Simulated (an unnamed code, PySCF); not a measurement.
Complex: C2H4 (SMILES C=C) (first 6 atoms) with C2H2 (SMILES C#C); geometry from B3LYP-D3(BJ)/def2-TZVP, rigid monomers moved along the line of their centres of mass till C2···H9 is 2.51 Å.
(charge 0, multiplicity 1):
```xyz
10

C     -0.7172    -0.1881    -0.1177
C      0.6038    -0.0871    -0.1616
H     -1.3570     0.6850    -0.1639
H     -1.2126    -1.1480    -0.0357
H      1.2435    -0.9603    -0.1174
H      1.0992     0.8726    -0.2454
C      0.0552     0.1347     3.3385
C      0.0977     0.2335     4.5312
H      0.0175     0.0473     2.2774
H      0.1356     0.3209     5.5895
```

Interaction energies are E(AB) − E(A) − E(B) at the monomers' geometry in the complex; basis-set methods are counterpoise corrected.

Correlated levels freeze the cores. CBS: X⁻³ extrapolation of the correlation energy, Hartree–Fock from the larger set.

Programs: unnamed code; PySCF for the dispersion terms.

PBE/def2-TZVPPD gives -2.4 kJ/mol for the interaction energy.

Q: How do the other levels lie against it? Give each less PBE: PBE-D3(BJ)/def2-TZVPPD, r2SCAN/def2-TZVPPD, PBE0/def2-TZVPPD, wB97M-V/def2-TZVPPD, MP2/CBS(aug-cc-pVDZ, aug-cc-pVTZ), MP2/CBS(aug-cc-pVDZ, aug-cc-pVTZ) + ΔCCSD(T)/aug-cc-pVDZ.

A: PBE-D3(BJ)/def2-TZVPPD -3.8; r2SCAN/def2-TZVPPD -0.6; PBE0/def2-TZVPPD -0.1; wB97M-V/def2-TZVPPD -1.6; MP2/CBS(aug-cc-pVDZ, aug-cc-pVTZ) -2.8; MP2/CBS(aug-cc-pVDZ, aug-cc-pVTZ) + ΔCCSD(T)/aug-cc-pVDZ -1.7 kJ/mol. 0 of 6 lie above PBE; the widest gap is to PBE-D3(BJ)/def2-TZVPPD.
